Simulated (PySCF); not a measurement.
# CF4: fields and orbitals, part 2 of 4

For CF4, the scripts below see where an electron leaves and enters, localise its valence orbitals, pull one bond apart with RHF, UHF and CASSCF, compute its lowest excited states and analyse its density (charges, bond critical points, surface potential).

PySCF 2.14.0; Gaussian basis, gas phase. Earlier steps stand in the parts before.

### 5 Stretching a bond (def2-svp)

File input.py:

```python
import numpy as np
from pyscf import gto, scf, mcscf

mol = gto.M(atom='''
F     -0.75871     0.71349     0.80128
C      0.00002     0.00002    -0.00006
F     -0.75871    -0.71350    -0.80127
F      0.75871     0.80131    -0.71345
F      0.75870    -0.80132     0.71347
''', basis='def2-svp', charge=0, spin=0, verbose=4)
# stretch the bond between atoms 1 and 2, from long to short, fragments rigid
a, b, move = 0, 1, [1, 2, 3, 4]
xyz = mol.atom_coords(unit='Angstrom')
u = xyz[b] - xyz[a]
r0 = np.linalg.norm(u)
rows, last, dm_u = [], None, None
for r in [3.72, 2.93, 2.39, 2.06, 1.8, 1.6, 1.46, 1.33, 1.22]:
    new = xyz.copy()
    new[move] += u / r0 * (r - r0)
    m = mol.set_geom_(new, unit='Angstrom', inplace=False)
    rhf = scf.RHF(m).density_fit(auxbasis='def2-universal-jkfit').run()
    uhf = scf.UHF(m).density_fit(auxbasis='def2-universal-jkfit').newton()
    if dm_u is None:
        c = rhf.mo_coeff
        h = m.nelectron // 2 - 1
        ca, cb = c.copy(), c.copy()
        ca[:, h], cb[:, h] = (c[:, h] + c[:, h + 1]) / 2**.5, (c[:, h] - c[:, h + 1]) / 2**.5
        dm_u = np.array([x[:, :h + 1] @ x[:, :h + 1].T for x in (ca, cb)])
    uhf.kernel(dm0=dm_u)
    for _ in range(3):
        c, _, stable, _ = uhf.stability(return_status=True)
        if stable:
            break
        uhf.kernel(c, uhf.mo_occ)
    dm_u = uhf.make_rdm1()
    mc = mcscf.CASSCF(rhf, 2, 2)
    mc.natorb = True
    mc.fix_spin_(ss=0)
    guess = mcscf.addons.make_natural_orbitals(uhf)[1] if last is None else mcscf.project_init_guess(mc, last.mo_coeff, last.mol)
    mc.kernel(guess)
    last = mc
    act = slice(mc.ncore, mc.ncore + mc.ncas)
    print('r %.3f  RHF %.6f  UHF %.6f  <S^2> %.3f  CASSCF %.6f  occupations' % (r, rhf.e_tot, uhf.e_tot, uhf.spin_square()[0], mc.e_tot), mc.mo_occ[act].round(4))
    rows.append((new, rhf.e_tot, uhf.e_tot, uhf.spin_square()[0], mc.e_tot, mc.mo_occ[act], mc.mo_coeff[:, act], dm_u[0] - dm_u[1], rhf.converged and uhf.converged and mc.converged))
    np.savez('result.npz', **{k: [row[i] for row in rows] for i, k in enumerate('xyz rhf uhf s2 cas occ c spin ok'.split())})
```

On the command line:

```
> OMP_NUM_THREADS=1 python input.py
```

Log:

```text
[ENV] PYSCF_TMPDIR <dir>
[ENV] PYSCF_MAX_MEMORY 1650
[INPUT] verbose = 4
[INPUT] num. atoms = 5
[INPUT] num. electrons = 42
[INPUT] charge = 0
[INPUT] spin (= nelec alpha-beta = 2S) = 0
[INPUT] symmetry False subgroup None
[INPUT] Mole.unit = angstrom
[INPUT] Symbol           X                Y                Z      unit          X                Y                Z       unit  Magmom
[INPUT]  1 F     -0.758710000000   0.713490000000   0.801280000000 AA   -1.433754107969   1.348300692616   1.514199749091 Bohr   0.0
[INPUT]  2 C      0.000020000000   0.000020000000  -0.000060000000 AA    0.000037794522   0.000037794522  -0.000113383567 Bohr   0.0
[INPUT]  3 F     -0.758710000000  -0.713500000000  -0.801270000000 AA   -1.433754107969  -1.348319589877  -1.514180851830 Bohr   0.0
[INPUT]  4 F      0.758710000000   0.801310000000  -0.713450000000 AA    1.433754107969   1.514256440875  -1.348225103571 Bohr   0.0
[INPUT]  5 F      0.758700000000  -0.801320000000   0.713470000000 AA    1.433735210708  -1.514275338136   1.348262898093 Bohr   0.0

nuclear repulsion = 206.833576572225
number of shells = 30
number of NR pGTOs = 120
number of NR cGTOs = 70
basis = def2-svp
ecp = {}
New geometry
   1 F     -0.758710000000   0.713490000000   0.801280000000 AA   -1.433754107969   1.348300692616   1.514199749091 Bohr
   2 C      1.389130749677  -1.306227079425  -1.467182702604 AA    2.625076668102  -2.468411436604  -2.772573482620 Bohr
   3 F      0.630400749677  -2.019747079425  -2.268392702604 AA    1.191284765611  -3.816768821004  -4.286640950883 Bohr
   4 F      2.147820749677  -0.504937079425  -2.180572702604 AA    4.058792981548  -0.954192790251  -4.120685202623 Bohr
   5 F      2.147810749677  -2.107567079425  -0.753652702604 AA    4.058774084287  -3.982724569263  -1.424197200959 Bohr

******** <class 'pyscf.df.df_jk.DFRHF'> ********
method = DFRHF
initial guess = minao
damping factor = 0
level_shift factor = 0
DIIS = <class 'pyscf.scf.diis.CDIIS'>
diis_start_cycle = 1
diis_space = 8
diis_damp = 0
SCF conv_tol = 1e-09
SCF conv_tol_grad = None
SCF max_cycles = 50
direct_scf = False
Set gradient conv threshold to 3.16228e-05
Initial guess from minao.
******** <class 'pyscf.df.df.DF'> ********
auxbasis = def2-universal-jkfit
init E= -435.262958645092
[... the frontier-level lines of each cycle are left out ...]
cycle= 1 E= -434.518307972701  delta_E= 0.745  |g|= 1.29  |ddm|=  2.1


cycle= 2 E= -433.621968383041  delta_E= 0.896  |g|= 2.17  |ddm|= 2.82
cycle= 3 E= -434.780434466504  delta_E= -1.16  |g|= 0.644  |ddm|= 2.63
cycle= 4 E= -434.826498463858  delta_E= -0.0461  |g|= 0.373  |ddm|= 0.206
cycle= 5 E= -434.868380651473  delta_E= -0.0419  |g|= 0.09  |ddm|= 0.447
cycle= 6 E= -434.89055083361  delta_E= -0.0222  |g|= 0.167  |ddm|= 0.53
cycle= 7 E= -434.895726624369  delta_E= -0.00518  |g|= 0.0868  |ddm|= 0.0883
cycle= 8 E= -434.899499346266  delta_E= -0.00377  |g|= 0.0871  |ddm|= 0.262
cycle= 9 E= -434.900700629292  delta_E= -0.0012  |g|= 0.033  |ddm|= 0.0468
cycle= 10 E= -434.900869306329  delta_E= -0.000169  |g|= 0.00997  |ddm|= 0.0149
cycle= 11 E= -434.900885940819  delta_E= -1.66e-05  |g|= 0.00165  |ddm|= 0.00581
cycle= 12 E= -434.900886408537  delta_E= -4.68e-07  |g|= 0.000167  |ddm|= 0.000996
cycle= 13 E= -434.900886413388  delta_E= -4.85e-09  |g|= 3.54e-05  |ddm|= 0.000102
cycle= 14 E= -434.900886413621  delta_E= -2.33e-10  |g|= 2.84e-06  |ddm|= 2.57e-05
Extra cycle  E= -434.900886413627  delta_E= -5.68e-12  |g|= 1.87e-06  |ddm|= 3.81e-06
converged SCF energy = -434.900886413627

******** <class 'pyscf.soscf.newton_ah.SecondOrderDFUHF'> ********
method = SecondOrderDFUHF
initial guess = minao
damping factor = 0
level_shift factor = 0
DIIS = <class 'pyscf.scf.diis.CDIIS'>
diis_start_cycle = 1
diis_space = 8
diis_damp = 0
SCF conv_tol = 1e-09
SCF conv_tol_grad = None
SCF max_cycles = 50
direct_scf = False
number electrons alpha = 21  beta = 21
******** <class 'pyscf.df.df_jk.DFUHF'> Newton solver flags ********
SCF tol = 1e-09
conv_tol_grad = None
max. SCF cycles = 50
direct_scf = False
max_cycle_inner = 12
max_stepsize = 0.05
ah_start_tol = 1e+09
ah_level_shift = 0
ah_conv_tol = 1e-12
ah_lindep = 1e-14
ah_start_cycle = 1
ah_max_cycle = 40
ah_grad_trust_region = 2.5
kf_interval = 4
kf_trust_region = 5
canonicalization = True
Set conv_tol_grad to 3.16228e-05
******** <class 'pyscf.df.df.DF'> ********
auxbasis = def2-universal-jkfit
Initial guess E= -435.125780502725  |g|= 0.152724
macro= 0  E= -435.14367405385  delta_E= -0.0178936  |g|= 0.00157814  4 KF 13 JK
macro= 1  E= -435.143674088089  delta_E= -3.42395e-08  |g|= 1.6867e-05  2 KF 6 JK
macro= 2  E= -435.143674088089  delta_E= 4.54747e-13  |g|= 6.3617e-06  1 KF 2 JK
Canonicalize SCF orbitals
macro X = 3  E=-435.143674088089  |g|= 6.3617e-06  total 8 KF 25 JK
converged SCF energy = -435.143674088089  <S^2> = 1.005789  2S+1 = 2.2412398
uhf_internal: lowest eigs of H = [-0.00118313 -0.0011752   0.76781928]
<class 'pyscf.soscf.newton_ah.SecondOrderDFUHF'> wavefunction has an internal instability

******** <class 'pyscf.soscf.newton_ah.SecondOrderDFUHF'> ********
method = SecondOrderDFUHF
initial guess = minao
damping factor = 0
level_shift factor = 0
DIIS = <class 'pyscf.scf.diis.CDIIS'>
diis_start_cycle = 1
diis_space = 8
diis_damp = 0
SCF conv_tol = 1e-09
SCF conv_tol_grad = None
SCF max_cycles = 50
direct_scf = False
number electrons alpha = 21  beta = 21
******** <class 'pyscf.df.df_jk.DFUHF'> Newton solver flags ********
SCF tol = 1e-09
conv_tol_grad = None
max. SCF cycles = 50
direct_scf = False
max_cycle_inner = 12
max_stepsize = 0.05
ah_start_tol = 1e+09
...
DIIS = <class 'pyscf.scf.diis.CDIIS'>
diis_start_cycle = 1
diis_space = 8
diis_damp = 0
SCF conv_tol = 1e-09
SCF conv_tol_grad = None
SCF max_cycles = 50
direct_scf = False
number electrons alpha = 21  beta = 21
******** <class 'pyscf.df.df_jk.DFUHF'> Newton solver flags ********
SCF tol = 1e-09
conv_tol_grad = None
max. SCF cycles = 50
direct_scf = False
max_cycle_inner = 12
max_stepsize = 0.05
ah_start_tol = 1e+09
ah_level_shift = 0
ah_conv_tol = 1e-12
ah_lindep = 1e-14
ah_start_cycle = 1
ah_max_cycle = 40
ah_grad_trust_region = 2.5
kf_interval = 4
kf_trust_region = 5
canonicalization = True
Set conv_tol_grad to 3.16228e-05
******** <class 'pyscf.df.df.DF'> ********
auxbasis = def2-universal-jkfit
Initial guess E= -435.288485930381  |g|= 0.0608217
macro= 0  E= -435.289777666391  delta_E= -0.00129174  |g|= 1.84256e-05  3 KF 10 JK
macro= 1  E= -435.289777666391  delta_E= -3.41061e-13  |g|= 5.01252e-06  1 KF 2 JK
Canonicalize SCF orbitals
macro X = 2  E=-435.289777666391  |g|= 5.01252e-06  total 5 KF 15 JK
converged SCF energy = -435.289777666391  <S^2> = -3.5527137e-15  2S+1 = 1
uhf_internal: lowest eigs of H = [1.26848174 1.30403545 1.30411009]
<class 'pyscf.soscf.newton_ah.SecondOrderDFUHF'> wavefunction is stable in the internal stability analysis

******** <class 'pyscf.mcscf.df.DFCASSCF'> ********
CAS (1e+1e, 2o), ncore = 20, nvir = 48
max_cycle_macro = 50
max_cycle_micro = 4
conv_tol = 1e-07
conv_tol_grad = None
orbital rotation max_stepsize = 0.02
orbital rotation threshold for CI restart = 0.01
augmented hessian ah_max_cycle = 30
augmented hessian ah_conv_tol = 1e-12
augmented hessian ah_linear dependence = 1e-14
augmented hessian ah_level shift = 1e-08
augmented hessian ah_start_tol = 2.5
augmented hessian ah_start_cycle = 3
augmented hessian ah_grad_trust_region = 3
kf_trust_region = 3
kf_interval = 4
ci_response_space = 4
ci_grad_trust_region = 3
with_dep4 0
natorb = True
canonicalization = True
sorting_mo_energy = False
ao2mo_level = 2
internal_rotation = False
******** <class 'pyscf.fci.addons.SpinPenaltyFCISolver'> ********
max. cycles = 50
conv_tol = 1e-08
davidson only = True
linear dependence = 1e-12
level shift = 0.001
max iter space = 12
nroots = 1
pspace_size = 400
spin = None
DFCASCI/DFCASSCF: density fitting for JK matrix and 2e integral transformation
CASCI E = -435.254958538837  S^2 = 0.0000000
Set conv_tol_grad to 0.000316228
macro iter   1 ( 15 JK    4 micro), CASSCF E = -435.308356857986  dE = -5.33983191e-02  S^2 = 0.0000000
               |grad[o]|= 1.06  |grad[c]|=0.0454  |ddm|=0.0345  |maxRot[o]|=0.0805
macro iter   2 ( 12 JK    4 micro), CASSCF E = -435.308426947662  dE = -7.00896763e-05  S^2 = 0.0000000
               |grad[o]|=0.0217  |grad[c]|=0.000813  |ddm|=0.000475  |maxRot[o]|=0.0284
macro iter   3 (  7 JK    2 micro), CASSCF E = -435.308427667328  dE = -7.19666502e-07  S^2 = 0.0000000
               |grad[o]|=0.000221  |grad[c]|=5.72e-05  |ddm|=0.00011  |maxRot[o]|=0.00495
macro iter   4 (  3 JK    1 micro), CASSCF E = -435.308427675224  dE = -7.89566457e-09  S^2 = 0.0000000
               |grad[o]|=5.33e-05  |grad[c]|=3.74e-05  |ddm|=1.54e-05  |maxRot[o]|=0.000499
1-step CASSCF converged in   4 macro ( 37 JK  11 micro) steps
CASSCF canonicalization
Natural occ [1.98743949 0.01256051]
Natural orbital (expansion on meta-Lowdin AOs) in CAS space
               #1        #2
0 F 1s           0.00334  -0.00088
0 F 2s          -0.18238  -0.31399
0 F 3s           0.04726  -0.08199
0 F 2px          0.47689   0.24376
0 F 2py         -0.44840  -0.22921
0 F 2pz         -0.50362  -0.25744
0 F 3px          0.01762   0.16433
0 F 3py         -0.01657  -0.15450
0 F 3pz         -0.01861  -0.17353
0 F 3dxy         0.03192   0.01835
0 F 3dyz        -0.03371  -0.01938
0 F 3dz^2       -0.00340  -0.00195
0 F 3dxz         0.03585   0.02061
0 F 3dx2-y2     -0.00197  -0.00113
1 C 1s          -0.00454  -0.00080
1 C 2s          -0.24382   0.44546
1 C 3s           0.05533  -0.11433
1 C 2px          0.24265  -0.32147
1 C 2py         -0.22819   0.30233
1 C 2pz         -0.25630   0.33956
1 C 3px         -0.06589   0.12317
1 C 3py          0.06197  -0.11584
1 C 3pz          0.06960  -0.13010
1 C 3dxy         0.03139  -0.08446
1 C 3dyz        -0.03315   0.08921
1 C 3dz^2       -0.00334   0.00899
1 C 3dxz         0.03525  -0.09486
1 C 3dx2-y2     -0.00193   0.00519
2 F 1s          -0.00031   0.00020
2 F 2s           0.02173  -0.02767
2 F 3s           0.00241  -0.01667
2 F 2px          0.02780  -0.04708
2 F 2py         -0.04902   0.06055
2 F 2pz         -0.05506   0.06800
2 F 3px         -0.02007   0.03545
2 F 3py          0.01292  -0.02473
2 F 3pz          0.01451  -0.02777
2 F 3dxy         0.00035  -0.00364
2 F 3dyz         0.00256  -0.00417
2 F 3dz^2        0.00197  -0.00575
2 F 3dxz         0.00039  -0.00409
2 F 3dx2-y2     -0.00282   0.00899
3 F 1s          -0.00031   0.00020
3 F 2s           0.02172  -0.02766
3 F 3s           0.00241  -0.01666
3 F 2px          0.05212  -0.06438
3 F 2py         -0.02475   0.04329
3 F 2pz         -0.05364   0.06700
3 F 3px         -0.01373   0.02629
3 F 3py          0.01925  -0.03387
3 F 3pz          0.01487  -0.02830
3 F 3dxy         0.00052  -0.00411
3 F 3dyz        -0.00071   0.00491
3 F 3dz^2        0.00166  -0.00489
3 F 3dxz        -0.00256   0.00396
3 F 3dx2-y2      0.00294  -0.00898
4 F 1s          -0.00031   0.00020
4 F 2s           0.02172  -0.02767
4 F 3s           0.00241  -0.01667
4 F 2px          0.05212  -0.06438
4 F 2py         -0.05042   0.06155
4 F 2pz         -0.03078   0.05072
4 F 3px         -0.01373   0.02629
4 F 3py          0.01255  -0.02420
4 F 3pz          0.02083  -0.03691
4 F 3dxy        -0.00260   0.00441
4 F 3dyz        -0.00002   0.00278
4 F 3dz^2       -0.00345   0.01100
4 F 3dxz         0.00022  -0.00362
4 F 3dx2-y2     -0.00001   0.00019
<CAS-nat-orb|mo-hf>  21     6       -0.40204622
<CAS-nat-orb|mo-hf>  21     10      -0.46455100
<CAS-nat-orb|mo-hf>  21     11       0.53953208
<CAS-nat-orb|mo-hf>  21     16      -0.46172311
<CAS-nat-orb|mo-hf>  22     29       0.77544048
CASSCF energy = -435.308427675224
CASCI E = -435.308427675224  E(CI) = -3.19838202198792  S^2 = 0.0000000
r 1.220  RHF -435.289778  UHF -435.289778  <S^2> -0.000  CASSCF -435.308428  occupations [1.9874 0.0126]
```

Wall time 86 s (1 thread of Intel Xeon Platinum 8259CL at 2.50GHz (Skylake/Cascade Lake), shared host); peak memory 0.29 GiB.

### 6 Post-processing

Energies in eV, each from its own lowest point:

```csv
F1–C2 (Å),RHF,UHF,CASSCF,⟨S²⟩ (UHF),unpaired electrons (CASSCF)
3.72,10.70,4.07,4.86,1.01,2.00
2.93,8.84,4.08,4.89,0.99,2.00
2.39,6.66,4.01,4.34,0.93,1.00
2.06,4.79,3.78,3.46,0.73,0.33
1.80,2.98,2.95,2.24,0.17,0.08
1.60,1.48,1.48,1.09,0.00,0.02
1.46,0.54,0.54,0.37,0.00,0.01
1.33,0.00,0.00,0.00,0.00,0.00
1.22,0.11,0.11,0.24,0.00,0.00
```

[end of part 2 of 4]
